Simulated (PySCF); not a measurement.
# C₅H₈O: a tour of settings

Which settings matter for C₅H₈O (`CO[C@]12C[C@H]1C2`)?

Computed with PySCF 2.14.0, with density-fitted response routines of our own, on a single molecule, in the gas phase or a continuum. Atoms count from 0, in the outputs and in this text.

### Step 1. The molecule as given

14 atoms, charge 0, multiplicity 1; geometry from: GFN2-xTB.

Bonds of the start (Å): C0–O1 1.42, O1–C2 1.37, C2–C3 1.50, C3–C4 1.50, C4–C5 1.50, C4–C2 1.47, C5–C2 1.50, C0–H6 1.09, C0–H7 1.09, C0–H8 1.09, C3–H9 1.09, C3–H10 1.08, C4–H11 1.07, C5–H12 1.08, C5–H13 1.09.

### Step 2. Spin-spin couplings: PBE0/def2-SVPD

The job: settings as JSON, then the geometry in Å.

```
{"job": {"kind": "j", "xc": "PBE0", "basis": "def2-SVPD", "grid": 1, "scf": {"guess": "vsap"}}, "charge": 0, "multiplicity": 1}
C      1.860768    -1.002036     0.410358
O      1.006957    -0.618009    -0.654297
C     -0.114329     0.042712    -0.235145
C     -1.489951    -0.445655     0.114208
C     -1.283013     0.639893    -0.906189
C     -0.401098     1.503912    -0.047149
H      2.214529    -0.127211     0.965321
H      1.347867    -1.680259     1.099856
H      2.705099    -1.512377    -0.048400
H     -1.917507    -0.188136     1.077718
H     -1.778041    -1.424058    -0.247906
H     -1.625407     0.748734    -1.910967
H      0.250232     2.208170    -0.548286
H     -0.776784     1.853848     0.908712
```

Level: PBE0/def2-SVPD indirect spin-spin coupling, non-relativistic, gas phase.

Started as:

```bash
OMP_NUM_THREADS=1 python probes_run.py task.json out
```

This one command runs all jobs of the session in turn.

What it wrote:

```text
final grid: 50856 points
cycle   1  E = -263.1943501175  dE =  5.353e+00  |g| = 4.401e+00  |ddm| = 4.021e+02
cycle   2  E = -249.8742391947  dE =  1.332e+01  |g| = 8.276e+00  |ddm| = 3.995e+02
cycle   3  E = -268.5520117709  dE = -1.868e+01  |g| = 2.334e+00  |ddm| = 1.506e+01
cycle   4  E = -269.6775540563  dE = -1.126e+00  |g| = 1.090e+00  |ddm| = 4.691e+00
cycle   5  E = -269.9498329881  dE = -2.723e-01  |g| = 3.139e-01  |ddm| = 1.659e+00
cycle   6  E = -269.9616832821  dE = -1.185e-02  |g| = 2.201e-01  |ddm| = 6.388e-01
cycle   7  E = -269.9722349926  dE = -1.055e-02  |g| = 2.708e-02  |ddm| = 3.261e-01
cycle   8  E = -269.9723671077  dE = -1.321e-04  |g| = 1.066e-02  |ddm| = 5.726e-02
cycle   9  E = -269.9723927578  dE = -2.565e-05  |g| = 2.485e-03  |ddm| = 2.312e-02
cycle  10  E = -269.9723942004  dE = -1.443e-06  |g| = 6.929e-04  |ddm| = 6.763e-03
cycle  11  E = -269.9723942996  dE = -9.921e-08  |g| = 2.086e-04  |ddm| = 1.365e-03
cycle  12  E = -269.9723943100  dE = -1.035e-08  |g| = 3.240e-05  |ddm| = 5.229e-04
cycle  13  E = -269.9723943103  dE = -2.856e-10  |g| = 1.006e-05  |ddm| = 1.713e-04
converged SCF energy = -269.9723943103

Indirect spin-spin couplings (Hz)
  i      j    bonds     total        FC       PSO       DSO        SD
  0 C    1 O    1     23.038    24.329    -1.174    -0.116         -
  0 C    2 C    2     -3.616    -3.390    -0.234     0.007         -
  0 C    3 C    3      0.085     0.118     0.004    -0.038         -
  0 C    4 C    3      6.650     6.824    -0.071    -0.103         -
  0 C    5 C    3      0.117     0.151     0.004    -0.037         -
  0 C    6 H    1    175.988   175.071     0.147     0.770         -
  0 C    7 H    1    175.972   175.055     0.147     0.770         -
  0 C    8 H    1    181.057   180.182     0.147     0.727         -
  0 C    9 H    4      0.844     0.897     0.107    -0.160         -
  0 C   11 H    4     -0.875    -0.742     0.250    -0.383         -
  0 C   13 H    4      0.852     0.905     0.107    -0.160         -
  1 O    2 C    1     25.451    24.392     1.235    -0.176         -
  1 O    3 C    2     -1.047    -1.228     0.158     0.022         -
  1 O    4 C    2     -5.230    -5.279     0.023     0.026         -
  1 O    5 C    2     -1.015    -1.196     0.159     0.022         -
  1 O    6 H    2     -2.919    -2.427    -0.620     0.128         -
  1 O    7 H    2     -2.910    -2.418    -0.620     0.128         -
  1 O    8 H    2    -11.352   -10.635    -0.781     0.064         -
  1 O    9 H    3      0.896     0.851    -0.178     0.223         -
  1 O   10 H    3      0.270     0.286    -0.043     0.027         -
  1 O   11 H    3     -0.241    -0.176    -0.171     0.106         -
  1 O   12 H    3      0.266     0.282    -0.043     0.027         -
  1 O   13 H    3      0.892     0.847    -0.178     0.223         -
  2 C    3 C    1     60.040    60.978    -1.211     0.273         -
  2 C    4 C    1     -4.510    -3.711    -1.069     0.270         -
  2 C    5 C    1     59.999    60.937    -1.211     0.273         -
  2 C    6 H    3      1.746     1.785    -0.178     0.138         -
  2 C    7 H    3      1.747     1.786    -0.179     0.139         -
  2 C    8 H    3     15.770    15.984     0.299    -0.513         -
  2 C    9 H    2     -4.160    -4.273     0.262    -0.148         -
  2 C   10 H    2     -6.867    -6.661    -0.101    -0.106         -
  2 C   11 H    2     -4.473    -4.360     0.320    -0.433         -
  2 C   12 H    2     -6.859    -6.653    -0.101    -0.106         -
  2 C   13 H    2     -4.154    -4.267     0.261    -0.148         -
  3 C    4 C    1     51.063    51.448    -0.597     0.212         -
  3 C    5 C    2      4.048     4.251    -0.197    -0.007         -
  3 C    6 H    4      0.421     0.488     0.138    -0.205         -
  3 C    8 H    4     -0.297    -0.192     0.228    -0.333         -
  3 C    9 H    1    205.946   204.644     0.388     0.914         -
  3 C   10 H    1    187.612   186.200     0.530     0.883         -
  3 C   11 H    2      2.900     3.039     0.333    -0.471         -
  3 C   12 H    3     15.787    16.002     0.411    -0.626         -
  3 C   13 H    3      7.264     7.270    -0.020     0.015         -
  4 C    5 C    1     51.049    51.436    -0.599     0.212         -
  4 C    6 H    4     -0.366    -0.246     0.195    -0.316         -
  4 C    7 H    4     -0.370    -0.249     0.195    -0.316         -
  4 C    8 H    4      0.266     0.396     0.260    -0.390         -
  4 C    9 H    2     -3.634    -3.819     0.478    -0.292         -
  4 C   10 H    2     -4.169    -4.083     0.162    -0.248         -
  4 C   11 H    1    267.532   266.627    -0.118     1.023         -
  4 C   12 H    2     -4.158    -4.072     0.162    -0.248         -
  4 C   13 H    2     -3.632    -3.817     0.477    -0.292         -
  5 C    7 H    4      0.421     0.487     0.137    -0.203         -
  5 C    8 H    4     -0.297    -0.192     0.228    -0.333         -
  5 C    9 H    3      7.253     7.258    -0.020     0.015         -
  5 C   10 H    3     15.796    16.011     0.411    -0.626         -
  5 C   11 H    2      2.886     3.025     0.332    -0.471         -
  5 C   12 H    1    187.558   186.145     0.530     0.883         -
  5 C   13 H    1    205.981   204.679     0.389     0.914         -
  6 H    7 H    2    -10.485    -9.926     1.860    -2.418         -
  6 H    8 H    2    -12.852   -12.206     1.973    -2.619         -
  6 H   10 H    5     -0.377    -0.040     0.882    -1.219         -
  6 H   11 H    5     -0.337     0.040     0.944    -1.322         -
  7 H    8 H    2    -12.829   -12.181     1.975    -2.623         -
  7 H   11 H    5     -0.338     0.041     0.947    -1.325         -
  7 H   12 H    5     -0.376    -0.040     0.880    -1.215         -
  8 H    9 H    5     -0.401    -0.045     0.946    -1.301         -
  8 H   10 H    5     -0.235     0.018     0.668    -0.921         -
  8 H   11 H    5     -0.421    -0.096     0.859    -1.185         -
  8 H   12 H    5     -0.235     0.018     0.668    -0.921         -
  8 H   13 H    5     -0.402    -0.046     0.946    -1.302         -
  9 H   10 H    2     -3.873    -3.280     2.197    -2.790         -
  9 H   11 H    3     -1.162    -0.465     1.815    -2.512         -
  9 H   12 H    4     -0.522     0.077     1.416    -2.015         -
  9 H   13 H    4      1.304     0.804    -1.073     1.573         -
 10 H   11 H    3      2.344     2.603     0.683    -0.943         -
 10 H   12 H    4      4.324     4.941     1.692    -2.309         -
 10 H   13 H    4     -0.523     0.077     1.416    -2.015         -
 11 H   12 H    3      2.349     2.608     0.682    -0.940         -
 11 H   13 H    3     -1.159    -0.462     1.815    -2.512         -
 12 H   13 H    2     -3.878    -3.286     2.197    -2.789         -
```

Wall time 39 s (1 thread, shared host).

This basis has no tight s functions, so the Fermi-contact terms are rough.

Couplings of 1 Hz or more, nine at most for each number of bonds, with means over like pairs (isotopes 13C, 1H, 17O):

```csv
pair,bonds,J (Hz),Fermi contact (Hz),dihedral (°)
C4–H11,1,267.5,266.6,–
C3–H9,1,206.0,204.7,–
C3–H10,1,187.6,186.2,–
C0–H6,1,177.7,176.8,–
C2–C3,1,60.0,61.0,–
C3–C4,1,51.1,51.4,–
O1–C2,1,25.5,24.4,–
C0–O1,1,23.0,24.3,–
C2–C4,1,-4.5,-3.7,–
H6–H7,2,-12.1,-11.4,–
C2–H10,2,-6.9,-6.7,–
O1–H6,2,-5.7,-5.2,–
O1–C4,2,-5.2,-5.3,–
C2–H11,2,-4.5,-4.4,–
C4–H10,2,-4.2,-4.1,–
C2–H9,2,-4.2,-4.3,–
C3–C5,2,4.0,4.3,–
H9–H10,2,-3.9,-3.3,–
C3–H12,3,15.8,16.0,–
C3–H13,3,7.3,7.3,–
C0–C4,3,6.7,6.8,180
C2–H6,3,6.4,6.5,–
H10–H11,3,2.3,2.6,21
H9–H11,3,-1.2,-0.5,-124
H10–H12,4,4.3,4.9,–
H9–H13,4,1.3,0.8,–
```

The spin-dipole term was not solved, so all couplings lack that part.

The response was solved for the nuclei of C, H alone, so couplings that need other nuclei can be missing.

Quadrupole couplings from the field gradients of the same density:

```csv
atom,isotope,eQq/h (MHz),η
O1,17O,-11.0,0.98
```

### Step 3. Spin-spin couplings: HCTH407/STO-3G

Settings changed since step 2:

```diff
@@ -1,2 +1,2 @@
-{"job": {"kind": "j", "xc": "PBE0", "basis": "def2-SVPD", "grid": 1, "scf": {"guess": "vsap"}}, "charge": 0, "multiplicity": 1}
+{"job": {"kind": "j", "xc": "HCTH407", "basis": "STO-3G", "scf": {"conv": 1e-11}}, "charge": 0, "multiplicity": 1}
 C      1.860768    -1.002036     0.410358
```

Method: HCTH407/STO-3G indirect spin-spin coupling, non-relativistic, gas phase.

What it wrote:

```text
final grid: 110224 points
cycle   1  E = -267.0824825834  dE =  9.637e-01  |g| = 3.977e-01  |ddm| = 4.879e+00
cycle   2  E = -267.0254630469  dE =  5.702e-02  |g| = 6.195e-01  |ddm| = 1.402e+00
cycle   3  E = -267.1337077432  dE = -1.082e-01  |g| = 5.053e-02  |ddm| = 8.408e-01
cycle   4  E = -267.1344424985  dE = -7.348e-04  |g| = 1.713e-02  |ddm| = 9.109e-02
cycle   5  E = -267.1345203453  dE = -7.785e-05  |g| = 5.815e-03  |ddm| = 2.824e-02
cycle   6  E = -267.1345312408  dE = -1.090e-05  |g| = 4.329e-04  |ddm| = 8.656e-03
cycle   7  E = -267.1345313049  dE = -6.410e-08  |g| = 1.642e-04  |ddm| = 8.687e-04
cycle   8  E = -267.1345313126  dE = -7.645e-09  |g| = 4.131e-05  |ddm| = 2.545e-04
cycle   9  E = -267.1345313131  dE = -5.306e-10  |g| = 1.171e-05  |ddm| = 7.299e-05
cycle  10  E = -267.1345313132  dE = -4.349e-11  |g| = 1.365e-06  |ddm| = 1.795e-05
cycle  11  E = -267.1345313132  dE = -1.478e-12  |g| = 1.220e-07  |ddm| = 2.402e-06
converged SCF energy = -267.1345313132

Indirect spin-spin couplings (Hz)
  i      j    bonds     total        FC       PSO       DSO        SD
  0 C    1 O    1     20.706    19.975     0.874    -0.143         -
  0 C    2 C    2     -2.175    -2.080    -0.102     0.007         -
  0 C    3 C    3     -0.084    -0.031    -0.015    -0.037         -
  0 C    4 C    3      1.723     1.869    -0.045    -0.101         -
  0 C    5 C    3     -0.075    -0.022    -0.016    -0.037         -
  0 C    6 H    1    100.520    99.978    -0.314     0.855         -
  0 C    7 H    1    100.549   100.008    -0.314     0.855         -
  0 C    8 H    1    104.164   103.623    -0.282     0.822         -
  0 C   10 H    4     -0.192    -0.038    -0.003    -0.152         -
  0 C   11 H    4     -0.948    -0.605     0.037    -0.380         -
  0 C   12 H    4     -0.193    -0.040    -0.003    -0.150         -
  1 O    2 C    1     30.280    28.148     2.342    -0.210         -
  1 O    3 C    2      0.796     0.713     0.067     0.016         -
  1 O    4 C    2     -2.587    -2.659     0.051     0.021         -
  1 O    5 C    2      0.797     0.713     0.068     0.016         -
  1 O    6 H    2     -1.569    -1.350    -0.299     0.080         -
  1 O    7 H    2     -1.570    -1.352    -0.298     0.080         -
  1 O    8 H    2     -9.853    -9.508    -0.394     0.048         -
  1 O    9 H    3      0.708     0.495     0.008     0.205         -
  1 O   10 H    3      0.296     0.288    -0.009     0.017         -
  1 O   11 H    3      2.148     2.132    -0.086     0.102         -
  1 O   12 H    3      0.295     0.287    -0.009     0.017         -
  1 O   13 H    3      0.704     0.491     0.008     0.205         -
  2 C    3 C    1     17.041    17.481    -0.728     0.287         -
  2 C    4 C    1     -3.743    -3.397    -0.642     0.296         -
  2 C    5 C    1     16.998    17.439    -0.729     0.287         -
  2 C    6 H    3      0.531     0.463    -0.066     0.134         -
  2 C    7 H    3      0.534     0.465    -0.066     0.135         -
  2 C    8 H    3      7.648     8.096     0.063    -0.511         -
  2 C    9 H    2     -3.485    -3.475     0.130    -0.140         -
  2 C   10 H    2     -4.721    -4.535    -0.096    -0.089         -
  2 C   11 H    2     -2.490    -2.108     0.022    -0.405         -
  2 C   12 H    2     -4.718    -4.532    -0.096    -0.090         -
  2 C   13 H    2     -3.473    -3.463     0.130    -0.140         -
  3 C    4 C    1     17.234    17.441    -0.435     0.228         -
  3 C    5 C    2      0.157     0.281    -0.124     0.000         -
  3 C    7 H    4      0.575     0.496    -0.038     0.117         -
  3 C    8 H    4     -0.408    -0.115     0.038    -0.331         -
  3 C    9 H    1    119.652   118.979    -0.321     0.994         -
  3 C   10 H    1    116.223   115.507    -0.259     0.975         -
  3 C   11 H    2     -1.259    -0.836     0.032    -0.455         -
  3 C   12 H    3      8.196     8.759     0.051    -0.614         -
  3 C   13 H    3      2.975     3.014    -0.062     0.024         -
  4 C    5 C    1     17.259    17.469    -0.438     0.228         -
  4 C    6 H    4     -0.565    -0.277     0.020    -0.309         -
  4 C    7 H    4     -0.565    -0.276     0.021    -0.309         -
  4 C    8 H    4     -0.397    -0.039     0.027    -0.385         -
  4 C    9 H    2     -2.982    -2.870     0.167    -0.280         -
  4 C   10 H    2     -3.971    -3.708    -0.032    -0.231         -
  4 C   11 H    1    149.675   149.151    -0.614     1.138         -
  4 C   12 H    2     -3.969    -3.705    -0.033    -0.231         -
  4 C   13 H    2     -2.987    -2.874     0.167    -0.280         -
  5 C    6 H    4      0.572     0.491    -0.038     0.119         -
  5 C    8 H    4     -0.409    -0.116     0.038    -0.331         -
  5 C    9 H    3      2.970     3.009    -0.062     0.024         -
  5 C   10 H    3      8.197     8.760     0.051    -0.614         -
  5 C   11 H    2     -1.259    -0.836     0.031    -0.454         -
  5 C   12 H    1    116.201   115.485    -0.259     0.975         -
  5 C   13 H    1    119.641   118.967    -0.321     0.994         -
  6 H    7 H    2    -10.986    -9.187     0.478    -2.276         -
  6 H    8 H    2    -13.356   -11.422     0.534    -2.468         -
  6 H    9 H    5     -0.445    -0.042     0.057    -0.460         -
  6 H   10 H    5     -0.979     0.002     0.225    -1.207         -
  6 H   11 H    5     -0.971     0.109     0.231    -1.311         -
  6 H   12 H    5      0.210    -0.065    -0.120     0.396         -
  7 H    8 H    2    -13.342   -11.404     0.534    -2.472         -
  7 H   10 H    5      0.197    -0.069    -0.118     0.384         -
  7 H   11 H    5     -0.973     0.110     0.232    -1.314         -
  7 H   12 H    5     -0.975     0.003     0.225    -1.203         -
  7 H   13 H    5     -0.441    -0.042     0.056    -0.454         -
  8 H    9 H    5     -1.099    -0.030     0.220    -1.289         -
  8 H   10 H    5     -0.722     0.059     0.129    -0.911         -
  8 H   11 H    5     -1.007     0.004     0.164    -1.176         -
  8 H   12 H    5     -0.722     0.059     0.129    -0.910         -
  8 H   13 H    5     -1.100    -0.030     0.221    -1.290         -
  9 H   10 H    2     -5.928    -3.814     0.573    -2.686         -
  9 H   11 H    3     -2.380    -0.315     0.417    -2.481         -
  9 H   12 H    4     -2.146    -0.503     0.351    -1.994         -
  9 H   13 H    4      3.166     1.992    -0.411     1.586         -
 10 H   11 H    3      0.107     0.966     0.047    -0.906         -
 10 H   12 H    4      2.181     3.991     0.479    -2.289         -
 10 H   13 H    4     -2.147    -0.503     0.351    -1.995         -
 11 H   12 H    3      0.112     0.969     0.046    -0.904         -
 11 H   13 H    3     -2.376    -0.311     0.416    -2.481         -
 12 H   13 H    2     -5.938    -3.826     0.573    -2.685         -
```

Wall time 12 s (1 thread, shared host).

The basis is not made for couplings: without tight functions at the nuclei these values are rough.

In short: J(C4,H11) 149.7 Hz, J(C3,H9) 119.6 Hz, J(C3,H10) 116.2 Hz (means over like pairs).

[end of part 1 of 2]
